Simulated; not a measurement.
hydrogen fluoride, charge -1, doublet, at the geometry of the source list (a state made from the parent by changing its charge; the spin is typed, not shown lowest) (a gas-phase anion, which may not be bound at this level); MP2/6-311++G** in the program.

Input for the program:
Input:
```yaml
crystal:
  periodic: [false, false, false]
  atoms:
    - {symbol: F, position_ang: [0.46630000, 0.00000000, 0.00000000]}
    - {symbol: H, position_ang: [-0.46630000, 0.00000000, 0.00000000]}
basis:
  gaussian:
    orbitals: 6-311++G__.json
total_charge: -1
magnetization: {spin_polarized: true, initial_magnetization: 1}
correlation: {method: mp2}
```
The basis file holds 6-311++G** in the JSON format of the Basis Set Exchange.

It wrote (shortened):

```
Functional definition: HF
234 factors; integrals over basis functions are off by at most 1.3e-3 eV
mean field evaluation 1: about -2716.6924 eV, gradient 3.7e1 eV
mean field evaluation 2: about -2716.6930 eV, gradient 3.7e1 eV
mean field evaluation 4: about -2721.3769 eV, gradient 2.7e0 eV
mean field evaluation 8: about -2721.4347 eV, gradient 1.3e-1 eV
mean field -2721.43495337 eV, -100.0108898816 hartree, gradient 2.3e-6 eV, S^2 0.750228; 0 other end points of the search recorded, 0 dependent functions left out
1 core orbitals not correlated
reference -2721.43495337 eV, -100.0108898816 hartree; 5, 4 occupied and 23, 24 virtual orbitals, 234 factors
second order -6.27218894 eV of doubles, -0.00000000 eV of singles
Total energy: -2727.70714231 eV, -100.2413885738 hartree
```
